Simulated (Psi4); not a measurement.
**SiHF (SMILES F[SiH]) at M06-2X/def2-TZVPPD**

Aim: the vertical ionisation energy of SiHF at M06-2X/def2-TZVPPD, from 2 runs. Input form: a QCSchema input.

Program for the calculation: Psi4 1.11.

### 1 Starting point

SiHF has 3 atoms, charge 0, and is taken as a singlet. As SMILES, `F[SiH]`. Geometry: relaxed at PBE0-D4/def2-TZVP.

Bond lengths: F1–Si2 1.612 Å, Si2–H3 1.541 Å. Angles: F1–Si2–H3 96.3°.

### 2 Energy and forces at M06-2X/def2-TZVPPD

Contents of job.json:

```json
{
  "schema_name": "qcschema_input",
  "schema_version": 1,
  "molecule": {
    "schema_name": "qcschema_molecule",
    "schema_version": 2,
    "symbols": ["F", "Si", "H"],
    "geometry": [-2.06017942, 0.04610932, -1.13818204, 0.35300084, 1.18939362, 0.3284344, 1.68639159, -1.35795719, 0.78480326],
    "molecular_charge": 0,
    "molecular_multiplicity": 1,
    "fix_symmetry": "c1",
    "fix_com": true,
    "fix_orientation": true
  },
  "driver": "gradient",
  "model": {
    "method": "m06-2x",
    "basis": "def2-TZVPPD"
  },
  "keywords": {
    "reference": "rks",
    "puream": true,
    "e_convergence": 1e-09,
    "d_convergence": 1e-08,
    "scf_type": "pk",
    "dft_radial_points": 99,
    "dft_spherical_points": 590,
    "scf_properties": ["WIBERG_LOWDIN_INDICES", "MULLIKEN_CHARGES", "MAYER_INDICES"]
  }
}
```

Run with:

```
$ psi4 --qcschema job.json -n 1 --memory 2200MB
```

stdout:

```text
[...]
  Running in c1 symmetry.
[...]
  Nuclear repulsion =   48.194575458699973
[...]
  Multiplicity = 1
[...]
  Nalpha       = 12
  Nbeta        = 12
[...]
    Number of basis functions: 105
[...]
   @RKS iter   1:  -389.89194883215896   -5.30789e-01   3.63411e-03 DIIS/ADIIS
[...]
   @RKS iter  10:  -389.93231943636039   -1.59162e-12   3.06968e-09 DIIS
[...]
    Orbital Energies [Eh]
    ---------------------
    Doubly Occupied:
       1A    -67.064264     2A    -25.244863     3A     -5.597819
       4A     -3.907981     5A     -3.905392     6A     -3.902458
       7A     -1.336570     8A     -0.636850     9A     -0.550523
      10A     -0.541434    11A     -0.475291    12A     -0.295616
[...]
  @RKS Final Energy:  -389.93231943636039
   => Energetics <=
    Nuclear Repulsion Energy =             48.1945754586999726
    One-Electron Energy =                -637.0124390583739569
    Two-Electron Energy =                 213.9655158052503907
    DFT Exchange-Correlation Energy =     -15.0799716419368242
    Empirical Dispersion Energy =           0.0000000000000000
    VV10 Nonlocal Energy =                  0.0000000000000000
    Total Energy =                       -389.9323194363603875
[...]
 Multipole Moments:
 ------------------------------------------------------------------------------------
     Multipole            Electronic (a.u.)      Nuclear  (a.u.)        Total (a.u.)
 ------------------------------------------------------------------------------------
 L = 1.  Multiply by 2.5417464519 to convert [e a0] to [Debye]
 Dipole X            :         12.2676647          -11.9132114            0.3544533
 Dipole Y            :        -15.6213541           15.7085374            0.0871833
 Dipole Z            :          5.0671821           -4.8607535            0.2064286
 Magnitude           :                                                    0.4193457
[...]
  Mulliken Charges: (a.u.)
   Center  Symbol    Alpha    Beta     Spin     Total
       1     F     4.61399  4.61399  0.00000 -0.22798
       2    SI     6.84255  6.84255  0.00000  0.31490
       3     H     0.54346  0.54346  0.00000 -0.08692
   Total alpha = 12.00000, Total beta = 12.00000, Total charge = -0.00000
  Mayer Bond Indices:
[...]
  -Total Gradient:
     Atom            X                  Y                   Z
    ------   -----------------  -----------------  -----------------
       1       -0.000935275286    -0.000267099883    -0.000548817325
       2       -0.001218575180     0.003869933614    -0.000245371304
       3        0.002116417956    -0.003649492915     0.000768218013
[...]
```

The result, in JSON:

```text
{
 "driver": "gradient",
 "model": {
  "method": "m06-2x",
  "basis": "def2-TZVPPD"
 },
 "success": true,
 "return_result": [-0.0009352752857191976, -0.0002670998832311408, -0.0005488173250077291, -0.001218575179652813, 0.0038699336141648777, -0.0002453713037528782, 0.0021164179558630127, -0.0036494929145757804, 0.000768218012552389],
 "properties": {
  "calcinfo_nbasis": 105,
  "calcinfo_nmo": 105,
  "calcinfo_nalpha": 12,
  "calcinfo_nbeta": 12,
  "calcinfo_natom": 3,
  "nuclear_repulsion_energy": 48.19457545869997,
  "return_energy": -389.9323194363604,
  "return_gradient": [-0.0009352752857191976, -0.0002670998832311408, -0.0005488173250077291, -0.001218575179652813, 0.0038699336141648777, -0.0002453713037528782, 0.0021164179558630127, -0.0036494929145757804, 0.000768218012552389],
  "scf_one_electron_energy": -637.012439058374,
  "scf_two_electron_energy": 213.9655158052504,
  "scf_xc_energy": -15.079971641936824,
  "scf_dipole_moment": [0.35445330216250603, 0.0871832502004608, 0.20642860413031183],
  "scf_total_energy": -389.9323194363604,
  "scf_total_gradient": [-0.0009352752857191976, -0.0002670998832311408, -0.0005488173250077291, -0.001218575179652813, 0.0038699336141648777, -0.0002453713037528782, 0.0021164179558630127, -0.0036494929145757804, 0.000768218012552389],
  "scf_iterations": 10
 }
}
```

It took 16 s on 1 thread of Intel Xeon 6975P-C (Granite Rapids), shared host; peak memory 1 GiB.

### 3 The doublet cation: the energy at UM06-2X/def2-TZVPPD

Contents of job.json:

```json
{
  "schema_name": "qcschema_input",
  "schema_version": 1,
  "molecule": {
    "schema_name": "qcschema_molecule",
    "schema_version": 2,
    "symbols": ["F", "Si", "H"],
    "geometry": [-2.06017942, 0.04610932, -1.13818204, 0.35300084, 1.18939362, 0.3284344, 1.68639159, -1.35795719, 0.78480326],
    "molecular_charge": 1,
    "molecular_multiplicity": 2,
    "fix_symmetry": "c1",
    "fix_com": true,
    "fix_orientation": true
  },
  "driver": "energy",
  "model": {
    "method": "m06-2x",
    "basis": "def2-TZVPPD"
  },
  "keywords": {
    "reference": "uks",
    "puream": true,
    "e_convergence": 1e-09,
    "d_convergence": 1e-08,
    "scf_type": "pk",
    "dft_radial_points": 99,
    "dft_spherical_points": 590,
    "maxiter": 100,
    "scf_properties": ["WIBERG_LOWDIN_INDICES", "MULLIKEN_CHARGES", "DIPOLE"]
  }
}
```

Run with:

```
$ psi4 --qcschema job.json -n 1 --memory 2200MB
```

stdout:

```text
[...]
  Running in c1 symmetry.
[...]
  Nuclear repulsion =   48.194575458699973
[...]
  Multiplicity = 2
[...]
  Nalpha       = 12
  Nbeta        = 11
[...]
    Number of basis functions: 105
[...]
   @UKS iter   1:  -389.52609155888564   -1.64931e-01   3.51438e-03 ADIIS/DIIS
[...]
   @UKS iter  12:  -389.57877078075438   -6.02540e-12   5.77776e-09 DIIS
[...]
   @S^2 Observed:                7.571649545E-01
[...]
    Orbital Energies [Eh]
    ---------------------
    Alpha Occupied:
       1A    -67.422655     2A    -25.518984     3A     -5.949115
       4A     -4.259583     5A     -4.259063     6A     -4.254367
       7A     -1.602600     8A     -0.919344     9A     -0.822938
      10A     -0.799681    11A     -0.776244    12A     -0.632679
    Alpha Virtual:
      13A     -0.344534    14A     -0.239991    15A     -0.165374
      16A     -0.142275    17A     -0.107416    18A     -0.080880
      19A     -0.069901    20A     -0.063344    21A     -0.062186
      22A     -0.051233    23A     -0.031541    24A     -0.007513
      25A      0.029150    26A      0.050310    27A      0.058856
[...]
  @UKS Final Energy:  -389.57877078075438
   => Energetics <=
    Nuclear Repulsion Energy =             48.1945754586999726
    One-Electron Energy =                -629.6576997882734759
    Two-Electron Energy =                 206.8108944738195021
    DFT Exchange-Correlation Energy =     -14.9265409250003867
    Empirical Dispersion Energy =           0.0000000000000000
    VV10 Nonlocal Energy =                  0.0000000000000000
    Total Energy =                       -389.5787707807543256
[...]
 Multipole Moments:
 ------------------------------------------------------------------------------------
     Multipole            Electronic (a.u.)      Nuclear  (a.u.)        Total (a.u.)
 ------------------------------------------------------------------------------------
 L = 1.  Multiply by 2.5417464519 to convert [e a0] to [Debye]
 Dipole X            :         12.7762953          -11.9132114            0.8630838
 Dipole Y            :        -14.4486330           15.7085374            1.2599044
 Dipole Z            :          5.4801339           -4.8607535            0.6193804
 Magnitude           :                                                    1.6480002
[...]
  Mulliken Charges: (a.u.)
   Center  Symbol    Alpha    Beta     Spin     Total
       1     F     4.57626  4.52876  0.04750 -0.10501
       2    SI     6.86227  6.17427  0.68800  0.96346
       3     H     0.56147  0.29697  0.26450  0.14156
   Total alpha = 12.00000, Total beta = 11.00000, Total charge =  1.00000
  Wiberg Bond Indices using Orthogonal Lowdin Orbitals:
  Total Bond Index:
  Irrep: 1 Size: 3 x 3
[...]
```

The result, in JSON:

```text
{
 "driver": "energy",
 "model": {
  "method": "m06-2x",
  "basis": "def2-TZVPPD"
 },
 "success": true,
 "return_result": -389.5787707807544,
 "properties": {
  "calcinfo_nbasis": 105,
  "calcinfo_nmo": 105,
  "calcinfo_nalpha": 12,
  "calcinfo_nbeta": 11,
  "calcinfo_natom": 3,
  "nuclear_repulsion_energy": 48.19457545869997,
  "return_energy": -389.5787707807544,
  "scf_one_electron_energy": -629.6576997882735,
  "scf_two_electron_energy": 206.8108944738195,
  "scf_xc_energy": -14.926540925000387,
  "scf_dipole_moment": [0.8630838293544887, 1.2599043617534278, 0.619380394691146],
  "scf_total_energy": -389.5787707807544,
  "scf_iterations": 12
 }
}
```

Wall time 22 s (1 thread of Intel Xeon 6975P-C (Granite Rapids), shared host); peak memory 1 GiB.

### 4 Summary of results

Level: M06-2X/def2-TZVPPD.

| quantity | value |
| --- | --- |
| singlet SiHF: total energy | -389.93232 Eh |
| singlet SiHF: dipole moment | 1.07 D |
| singlet SiHF: HOMO energy | -8.04 eV |
| singlet SiHF: LUMO energy | -1.77 eV |
| singlet SiHF: HOMO–LUMO gap | 6.27 eV |
| singlet SiHF: largest force on an atom | 0.221 eV/Å |
| doublet cation: total energy | -389.57877 Eh |
| doublet cation: HOMO energy (highest over α and β) | -17.22 eV |
| doublet cation: LUMO energy (lowest over α and β) | -11.25 eV |
| doublet cation: ⟨S²⟩ | 0.757 |
| vertical ionisation energy (to the doublet cation) | 9.621 eV |

What this shows: Removing an electron at fixed nuclei costs 9.62 eV (222 kcal/mol). The negative HOMO energy of the first species, 8.04 eV, lies 1.58 eV below that difference. Mulliken charges (singlet SiHF) run from -0.23 on F1 to +0.31 on Si2; in a basis this large or diffuse they mean little.
